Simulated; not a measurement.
An input meant for Al(CO)H3 (CH₃AlO) (charge 0, singlet).

```yaml
crystal:
  periodic: [false, false, false]
  atoms:
    - {symbol: Al, position_ang: [-0.129416, -0.240052, -0.786113]}
    - {symbol: C, position_ang: [0.203917, 0.382429, 1.243886]}
    - {symbol: O, position_ang: [0.378928, 0.702854, 2.301704]}
    - {symbol: H, position_ang: [1.399889, -0.579283, -1.080690]}
    - {symbol: H, position_ang: [-0.724412, 1.156412, -1.271858]}
    - {symbol: H, position_ang: [-1.128907, -1.422370, -0.406929]}
basis:
  gaussian: {orbitals: aug-cc-pVDZ}
total_charge: 1
magnetization: {spin_polarized: true, initial_magnetization: 2}
hamiltonian: {xc: {name: revPBE}, dispersion: d4}
scf: {omitted_lower_state_checks: [starts]}
output: {forces: true}
```

```sh
$ dft run in.yaml --threads 4 --pin off --events-out ev --progress --plain --max-ram 3916MiB
```

Shortened log:

```
Error: a molecule whose nuclei and cores have a total charge of 30 cannot have a net charge of 1 together with 2 unpaired electrons
```

In this input the number of unpaired electrons doesn't fit the electron count. The program refused the input.

The run behind this (6 atoms in its input) lasted 0.05 s of wall time on 4 threads of Arm Neoverse V2. The host was shared, so the time is rough. The program was a development build.
